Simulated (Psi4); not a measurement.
# C3O2 (carbon suboxide) at M06-2X/6-311+G(d,p)

What is the energy change on altering one bond length of C3O2 (carbon suboxide) at M06-2X/6-311+G**? 

The calculation is run with Psi4 1.11.

2 further runs of the same task are left out: 1 that didn't finish, 1 set aside as unsound or not needed.

## 1. Starting point

The species is C3O2 (5 atoms), meant as a singlet with charge 0. As SMILES, `O=C=C=C=O`. Geometry: relaxed at PBE0-D4/def2-TZVP.

Bond lengths: O1–C2 1.155 Å, C2–C3 1.272 Å, C3–C4 1.272 Å, C4–O5 1.155 Å. Angles: O1–C2–C3 180.0°, C2–C3–C4 179.9°, C3–C4–O5 180.0°.

## 2. Energy and gradient at M06-2X/6-311+G(d,p)

run.py

```python
import psi4

psi4.set_memory('1600 MB')
psi4.set_num_threads(1)
psi4.set_output_file('run.log', False)

mol = psi4.geometry("""
0 1
O      0.309400    -2.066800     1.252900
C      0.166300    -1.090000     0.652600
C      0.008600    -0.014800    -0.008100
C     -0.146600     1.060500    -0.669200
O     -0.287900     2.037500    -1.269700
symmetry c1
no_reorient
no_com
""")

psi4.set_options({
    'puream': True,
    'e_convergence': 1e-09,
    'd_convergence': 1e-08,
    'scf_type': 'pk',
    'dft_radial_points': 99,
    'dft_spherical_points': 590,
})

E, wfn = psi4.gradient('m06-2x/6-311+G**', return_wfn=True)
psi4.oeprop(wfn, 'DIPOLE', 'WIBERG_LOWDIN_INDICES', 'LOWDIN_CHARGES', title='M06-2X')
print('gradient / Eh bohr^-1')
print(E.np.round(6))
print(f'energy = {wfn.energy():.10f} Eh')
```

On the command line:

```bash
$ python run.py
```

run.log:

```text
[...]
  Running in c1 symmetry.
[...]
  Nuclear repulsion =  123.055122810583683
[...]
  Multiplicity = 1
[...]
  Nalpha       = 17
  Nbeta        = 17
[...]
    Number of basis functions: 110
[...]
   @RKS iter   1:  -264.55331633396094   -6.47075e-01   5.58390e-03 ADIIS/DIIS
[...]
   @RKS iter  11:  -264.69668551099363   -8.52651e-13   1.67805e-09 DIIS
[...]
    Orbital Energies [Eh]
    ---------------------
    Doubly Occupied:
       1A    -19.718387     2A    -19.718370     3A    -10.708855
       4A    -10.708846     5A    -10.574556     6A     -1.275878
       7A     -1.274992     8A     -0.929783     9A     -0.793466
      10A     -0.634569    11A     -0.624534    12A     -0.580102
      13A     -0.580102    14A     -0.551631    15A     -0.551631
      16A     -0.354539    17A     -0.354539
[...]
  @RKS Final Energy:  -264.69668551099363
   => Energetics <=
    Nuclear Repulsion Energy =            123.0551228105836827
    One-Electron Energy =                -602.3586884435934508
    Two-Electron Energy =                 230.6478395656316707
    DFT Exchange-Correlation Energy =     -16.0409594436154954
    Empirical Dispersion Energy =           0.0000000000000000
    VV10 Nonlocal Energy =                  0.0000000000000000
    Total Energy =                       -264.6966855109936319
[...]
  -Total Gradient:
     Atom            X                  Y                   Z
    ------   -----------------  -----------------  -----------------
       1        0.000897395160    -0.006111538881     0.003758103170
       2       -0.001234160452     0.008432741082    -0.005186414180
       3       -0.000013525294     0.000012276373     0.000002404861
       4        0.001252518770    -0.008536048979     0.005228784036
       5       -0.000903832331     0.006202379841    -0.003802711329
[...]
 Multipole Moments:
 ------------------------------------------------------------------------------------
     Multipole            Electronic (a.u.)      Nuclear  (a.u.)        Total (a.u.)
 ------------------------------------------------------------------------------------
 L = 1.  Multiply by 2.5417464519 to convert [e a0] to [Debye]
 Dipole X            :         -0.6456186            0.6459084            0.0002898
 Dipole Y            :          0.9449826           -0.9452410           -0.0002585
 Dipole Z            :          0.5340747           -0.5340366            0.0000381
 Magnitude           :                                                    0.0003902
[...]
```

The script printed:

```text
gradient / Eh bohr^-1
[[ 8.970e-04 -6.112e-03  3.758e-03]
 [-1.234e-03  8.433e-03 -5.186e-03]
 [-1.400e-05  1.200e-05  2.000e-06]
 [ 1.253e-03 -8.536e-03  5.229e-03]
 [-9.040e-04  6.202e-03 -3.803e-03]]
energy = -264.6966855110 Eh
```

Run time: 51 s. Hardware: 1 thread of AMD EPYC 7R43 (Zen 3), shared host; peak memory 0.52 GiB.

## 3. The distorted shape at the same level

calc.py

```python
import psi4

psi4.set_memory(1600000000)
psi4.set_num_threads(1)
psi4.core.set_output_file('output.dat', False)

m = psi4.geometry("""
0 1
O      0.423875    -2.848205     1.733119
C      0.166300    -1.090000     0.652600
C      0.008600    -0.014800    -0.008100
C     -0.146600     1.060500    -0.669200
O     -0.287900     2.037500    -1.269700
symmetry c1
no_reorient
no_com
""")

psi4.set_options({
    'puream': True,
    'e_convergence': 1e-09,
    'd_convergence': 1e-08,
    'scf_type': 'pk',
    'dft_radial_points': 99,
    'dft_spherical_points': 590,
})

e_tot, wfn = psi4.gradient('m06-2x/6-311+G**', molecule=m, return_wfn=True)
psi4.oeprop(wfn, 'QUADRUPOLE', 'MULLIKEN_CHARGES', 'MAYER_INDICES')
print('gradient / Eh bohr^-1')
print(e_tot.np.round(6))
print(f'energy = {wfn.energy():.10f} Eh')
```

On the command line:

```bash
$ python calc.py
```

output.dat, cut to the lines that bear on the results:

```text
[...]
  Running in c1 symmetry.
[...]
  Nuclear repulsion =  107.909936472964489
[...]
  Multiplicity = 1
[...]
  Nalpha       = 17
  Nbeta        = 17
[...]
    Number of basis functions: 110
[...]
   @RKS iter   1:  -264.17696837489041   -1.08049e+00   6.32470e-03 ADIIS/DIIS
[...]
   @RKS iter  15:  -264.40148074326294   -1.53477e-12   1.50291e-09 DIIS
[...]
  @RKS Final Energy:  -264.40148074326294
   => Energetics <=
    Nuclear Repulsion Energy =            107.9099364729644890
    One-Electron Energy =                -572.0136042990628766
    Two-Electron Energy =                 215.5892161101838838
    DFT Exchange-Correlation Energy =     -15.8870290273484294
    Empirical Dispersion Energy =           0.0000000000000000
    VV10 Nonlocal Energy =                  0.0000000000000000
    Total Energy =                       -264.4014807432629368
[...]
  -Total Gradient:
     Atom            X                  Y                   Z
    ------   -----------------  -----------------  -----------------
       1        0.010023946624    -0.068420946836     0.042048807275
       2       -0.005227064056     0.035821898223    -0.022019372660
       3       -0.009937417248     0.067988505367    -0.041775530644
       4        0.010144193641    -0.069877790617     0.042933658694
       5       -0.005005016547     0.034488069183    -0.021187362633
[...]
 Multipole Moments:
 ------------------------------------------------------------------------------------
     Multipole            Electronic (a.u.)      Nuclear  (a.u.)        Total (a.u.)
 ------------------------------------------------------------------------------------
 L = 1.  Multiply by 2.5417464519 to convert [e a0] to [Debye]
 Dipole X            :         -2.6392603            2.3765196           -0.2627408
 Dipole Y            :         14.5577296          -12.7583726            1.7993571
 Dipole Z            :         -7.8317616            6.7258225           -1.1059391
 Magnitude           :                                                    2.1283374
 L = 2.  Multiply by 1.3450342976 to convert [e a0^2] to [Debye ang]
 Quadrupole XX       :        -28.9641215            8.5554809          -20.4086406
 Quadrupole XY       :         59.6743148          -58.4662399            1.2080749
[...]
  Mulliken Charges: (a.u.)
   Center  Symbol    Alpha    Beta     Spin     Total
[...]
```

On the terminal:

```text
gradient / Eh bohr^-1
[[ 0.010024 -0.068421  0.042049]
 [-0.005227  0.035822 -0.022019]
 [-0.009937  0.067989 -0.041776]
 [ 0.010144 -0.069878  0.042934]
 [-0.005005  0.034488 -0.021187]]
energy = -264.4014807433 Eh
```

Wall time 60 s (1 thread of AMD EPYC 7R43 (Zen 3), shared host); peak memory 0.52 GiB.

## 4. What came out

At M06-2X/6-311+G**:

| quantity | value |
| --- | --- |
| first shape: total energy | -264.69669 Eh |
| first shape: dipole moment | 0.00 D |
| first shape: HOMO energy | -9.65 eV |
| first shape: LUMO energy | -0.97 eV |
| first shape: HOMO–LUMO gap | 8.68 eV |
| first shape: largest force on an atom | 0.519 eV/Å |
| distorted shape: total energy | -264.40148 Eh |
| distorted shape: dipole moment | 5.41 D |
| distorted shape: HOMO energy | -9.78 eV |
| distorted shape: LUMO energy | -3.21 eV |
| distorted shape: HOMO–LUMO gap | 6.56 eV |
| distorted shape: largest force on an atom | 4.249 eV/Å |
| energy change with the O1–C2 bond stretched from 1.155 to 2.080 Å | 8.033 eV |

**Reading.** With the O1–C2 bond stretched from 1.155 to 2.080 Å the energy rises by 8.03 eV (775 kJ/mol). The first shape isn't relaxed at this level, so the change isn't measured from a minimum. A restricted reference can't describe the breaking bond well at this length. The largest force (first shape) is 0.52 eV/Å: the shape isn't a stationary point for this species at this level. Mulliken charges (distorted shape) run from -3.16 on C2 to +3.59 on C3; in a basis this large or diffuse they mean little.
